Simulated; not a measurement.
bcc Rb was calculated with PBEsol (plane waves, PAW).

Numerical settings: plane-wave cutoff 520 eV, 16×16×16 k mesh, Fermi–Dirac smearing of 0.068 eV, scalar-relativistic PAW data made under PBE.

Computed at the level's own relaxed cell.

Hill averages of the elastic tensor: K = 2.9 GPa, G = 1.0 GPa. Volume 86.378 Å³/atom, mean atomic mass 85.468 u.

### Question
Work out the density, the sound velocities of a polycrystal and the elastic Debye temperature at this level.

### Answer
ρ = 1.66054 × 85.468/86.378 = 1.643 g/cm³. v_l = √[(K + 4G/3)/ρ] = 1.605 km/s and v_t = √(G/ρ) = 0.780 km/s. The mean follows from 3/v_m³ = 1/v_l³ + 2/v_t³: v_m = 0.876 km/s. Θ_D = (ħ/k_B) v_m (6π²/V)^(1/3) = 76.38 K Å s/km × 0.876 × 0.8818 Å⁻¹ = 59 K, counting all atoms of the cell.
